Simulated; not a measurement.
Two isomers of C4H7N: A = `C=NC(=C)C`, B = `C=C=C(C)N`.

Computed with an electronic-structure code on PBE0-D4/def2-TZVP structures; ΔE is electronic, products minus reactants. CCSD(T)/CBS adds triple-zeta CCSD(T) − MP2 to the extrapolated MP2 energy (def2 sets, frozen cores). Functionals use def2-TZVPP. B3LYP here is the variant with VWN-RPA as its local correlation; programs differ in this. Each species was taken in one conformer, which may not be the lowest.

Task: Which isomer does CCSD(T)/CBS put lower? Give the gap. (Best estimate.)

Result: Computed: A, by 9.4 kcal/mol.

Task: Give E(B) − E(A) in kcal/mol with CCSD/def2-TZVPP, B2PLYP, PBE-D4, MP2/def2-TZVPP, B3LYP-D4, B3LYP, HF/def2-TZVPP. (Estimate.)

Result: the program gave: CCSD/def2-TZVPP 10.1, B2PLYP 8.9, PBE-D4 7.0, MP2/def2-TZVPP 10.0, B3LYP-D4 8.3, B3LYP 7.7, HF/def2-TZVPP 11.0. None reverses the order clearly.

Largest T1 diagnostic: 0.012.

Wall times of runs on species here (12 atoms): PBE-D4/def2-TZVPP single point (2 runs), 1.6 to 1.8 s each; PBE0-D4/def2-TZVP vibrational analysis, 93 s. They ran on 4 threads of Arm Neoverse V2 or Intel Xeon Platinum 8581C. The hosts were shared with other jobs. The program was a development build.
